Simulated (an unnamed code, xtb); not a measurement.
Bond length: GFN2-xTB against B3LYP (VWN5)-D3(BJ) for 9 species with C–C bonds (Å; each level at its own relaxed geometries; xtb for GFN2-xTB; the unnamed code for the rest; where no basis is named, def2-TZVP; DFT functionals carry a dispersion term only where D3 is named).

```tsv
species	quantity	GFN2-xTB
C2H4Ge (SMILES C#[C][GeH3]), singlet	mean C–C bond	1.203
C6H6 (SMILES c1ccccc1), singlet	mean C–C bond	1.385
trichloroethylene (SMILES ClC=C(Cl)Cl), singlet	mean C–C bond	1.331
C2H5ClSi2 (SMILES [SiH3][SiH2]C#CCl), singlet	mean C–C bond	1.206
ethylmethylamine (SMILES CCNC), singlet	mean C–C bond	1.522
C2H3S2 (charge +1), C1=[S+]SC1 (Cs), singlet	mean C–C bond	1.463
isobutane (SMILES CC(C)C), singlet	mean C–C bond	1.527
GeC(CH3)2, C[C](C)=[Ge] (C2v), singlet	mean C–C bond	1.508
C3H4O2 (SMILES O=C1CCO1), singlet	mean C–C bond	1.526
```

**Question.** Predict the sign and size of the difference between GFN2-xTB and B3LYP (VWN5)-D3(BJ) for these rows.

**Answer.** Over these rows GFN2-xTB lies above B3LYP (VWN5)-D3(BJ) in 3 and below it in 6. Mean signed difference -0.002 Å (median -0.003), mean absolute 0.003 Å. Range: -0.008 (C2H3S2 (charge +1), C1=[S+]SC1 (Cs), singlet) to +0.004 (GeC(CH3)2, C[C](C)=[Ge] (C2v), singlet); nearest: trichloroethylene (SMILES ClC=C(Cl)Cl), singlet; ethylmethylamine (SMILES CCNC), singlet.

| species | quantity | GFN2-xTB | B3LYP (VWN5)-D3(BJ) | GFN2-xTB − B3LYP (VWN5)-D3(BJ) |
|---|---|---|---|---|
| C2H3S2 (charge +1), C1=[S+]SC1 (Cs), singlet | mean C–C bond | 1.463 | 1.471 | -0.008 |
| C6H6 (SMILES c1ccccc1), singlet | mean C–C bond | 1.385 | 1.391 | -0.006 |
| C2H5ClSi2 (SMILES [SiH3][SiH2]C#CCl), singlet | mean C–C bond | 1.206 | 1.210 | -0.003 |
| isobutane (SMILES CC(C)C), singlet | mean C–C bond | 1.527 | 1.529 | -0.003 |
| C3H4O2 (SMILES O=C1CCO1), singlet | mean C–C bond | 1.526 | 1.529 | -0.003 |
| C2H4Ge (SMILES C#[C][GeH3]), singlet | mean C–C bond | 1.203 | 1.205 | -0.002 |
| trichloroethylene (SMILES ClC=C(Cl)Cl), singlet | mean C–C bond | 1.331 | 1.329 | +0.001 |
| ethylmethylamine (SMILES CCNC), singlet | mean C–C bond | 1.522 | 1.521 | +0.001 |
| GeC(CH3)2, C[C](C)=[Ge] (C2v), singlet | mean C–C bond | 1.508 | 1.504 | +0.004 |

B3LYP (VWN5)-D3(BJ) is itself an approximate functional, so these are differences between two approximations. How the rows were picked: each rests on the lowest structure that B3LYP (VWN5)-D3(BJ) found for a species, here main-group singlets alone whose bonds of this kind lie within 0.06 Å of each other, and only if it has the bonds drawn (isomer and cluster sets apart). 10 such values of this class stand on points that pass the checks (modes over 15 cm⁻¹, clear bonding, no singlet with degenerate open orbitals and, where defined, T1 under 0.022 for singlets or 0.03 for open shells and <S²> within 0.1 of the pure value); species with a large T1 in CCSD(T) are not taken. For 9 of them GFN2-xTB reaches like points (same bonds, angles within 12°, torsions within 30°, angle sums at three-coordinate atoms within 8°) that pass too; the other 1 are left out, so the spread may be understated. All of them are shown. Differences are taken before rounding.

GeC(CH3)2, C[C](C)=[Ge] (C2v), singlet: The multiplicity was held at 1; other spin states were not compared, and one may lie lower.
